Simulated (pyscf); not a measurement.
`[AsH2][InH2]` + `[SiH4]` → `[SiH3][AsH][InH2]` + `[H][H]`, a four-centre exchange (singlet surface; As–H, H–Si broken, As–Si, H–H formed). Structures and frequencies: ωB97X-D3(BJ)/def2-SVP in PySCF. Energies in eV from the separated reactants.

AM1 to PM7: differences of heats of formation from MOPAC, which are fitted to 298 K values and so differ in kind from electronic energies by zero-point and thermal terms. 

**Question.** Quick PM7 single points give ΔE‡ = 5.44 eV and ΔE = -0.90 eV. What does ωB97M-D3(BJ)/def2-TZVP give, and how far is the quick result from it?

**Answer.** ωB97M-D3(BJ)/def2-TZVP gives ΔE‡ = 2.72 eV and ΔE = -0.10 eV. PM7 lies 2.72 eV over it in the barrier and 0.79 eV under it in the reaction energy, so on this step it does not hold to within 0.13 eV. ωB97M-D3(BJ)/def2-TZVP has limits of its own. On the reactant side the descent ends in a complex, 0.26 eV under the separated species and 2.73 eV under the saddle at ωB97X-D3(BJ)/def2-TZVP. On the product side the descent ends in an adduct with a In–Si contact (not fully relaxed), 0.05 eV under the separated species and 2.93 eV under the saddle at ωB97X-D3(BJ)/def2-TZVP. At the saddle there is also a short H–Si contact that neither side keeps. At ωB97X-D3(BJ)/def2-TZVP the barrier from the zero used here is 2.47 eV. From the product side, H₃Si–AsH• + InH₂• + H₂ lies, by one bond made or cut, 0.33 eV under this saddle at ωB97M-D3(BJ)/def2-TZVP. The same reactants have a lower exit, to AsH₂• + InH₂• + SiH₄ (no saddle counted: cutting one bond costs +2.47 eV at ωB97M-D3(BJ)/def2-TZVP, against +2.72 eV here). This order hangs on the functional: at ωB97X-D3(BJ)/def2-TZVP both of these radical exits lie above the saddle. H₃Si–AsH–InH₂ is bent at As so that In and Si come close, though Si has no lone pair to give. This is the saddle that the search found; another between the same sides may lie lower. In the def2 sets elements up to Kr have no core potential. In the def2 sets elements past Kr carry core potentials, without spin-orbit coupling.
